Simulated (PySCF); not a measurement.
Bonds broken one at a time in the series HO-X. All species are isolated molecules in the gas phase. One relaxed conformer stands for each flexible species; it need not be the lowest. Strings in code marks are SMILES.

Calculation: PBE-D3(BJ)/def2-TZVP // B3LYP-D3(BJ)/def2-TZVP (PySCF 2.14.0). 

A: radical fragment (`[CH](C)O` (C–C–O–H torsion 177°))
B: radical fragment (`[OH]`)
C: radical fragment (`C[Si](C)O` (C–Si–O–H torsion 177°))
D: radical fragment (`O=[CH]`)
E: radical fragment (`[CH2]O`)
F: radical fragment (`O[C](C)C` (C–C–O–H torsion 175°))

Which member has the lowest highest occupied spin orbital?

B (-7.16 eV); next is D (-4.85 eV).
